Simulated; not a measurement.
CH6FN2P (`NPNCF`). The species carries charge 0 and has multiplicity 1. All single points use the PBE0-D4/def2-TZVP geometry. It is one conformer, not always the lowest.

```xyz
11

N    -0.597    1.446    1.187
P    -1.412    0.151    0.470
N    -0.290   -1.033   -0.062
C     0.777   -0.776   -0.934
F     1.811   -0.035   -0.333
H    -0.550    1.415    2.193
H     0.268    1.779    0.785
H    -1.534    0.733   -0.818
H    -0.142   -1.800    0.575
H     0.432   -0.176   -1.779
H     1.236   -1.704   -1.283
```

Problem. What is the dipole moment at r2SCAN/def2-TZVPP? (Estimate.)

Solution. Computed: 1.16 D, with components (0.77, -0.87, 0.05) D in this frame, pointing from negative to positive charge.

Problem. And with PBE, B3LYP, ωB97M-V? (An estimate is asked.)

Solution. The program gave: PBE 1.13 D, B3LYP 1.14 D, ωB97M-V 1.15 D.

Problem. Give the Mulliken charges with r2SCAN, ωB97M-V, B3LYP in def2-TZVPP. (Estimate.)

Solution. Computed: 
```
atom  r2SCAN  ωB97M-V  B3LYP
  N1   -0.38    -0.32  -0.35
  P2    0.19     0.18   0.20
  N3   -0.30    -0.27  -0.27
  C4    0.20     0.07   0.10
  F5   -0.26    -0.25  -0.27
  H6    0.16     0.12   0.14
  H7    0.16     0.13   0.14
  H8   -0.02     0.03   0.00
  H9    0.14     0.11   0.13
 H10    0.05     0.11   0.09
 H11    0.05     0.11   0.10
```

B3LYP here is the variant with VWN-RPA as its local correlation; programs differ in this.

Wall times of runs on this molecule (11 atoms): PBE0-D4/def2-TZVPP single point, 1.1 s; B97M-V/def2-TZVPP single point, 2.9 s; wB97M-V/def2-TZVPP single point, 3.6 s; PBE0-D4/def2-TZVP relaxation, 12 s; PBE0-D4/def2-TZVP vibrational analysis, 57 s. They ran on 4 threads of AMD EPYC 9R45. The hosts were shared, so the times are rough. The program was a development build.
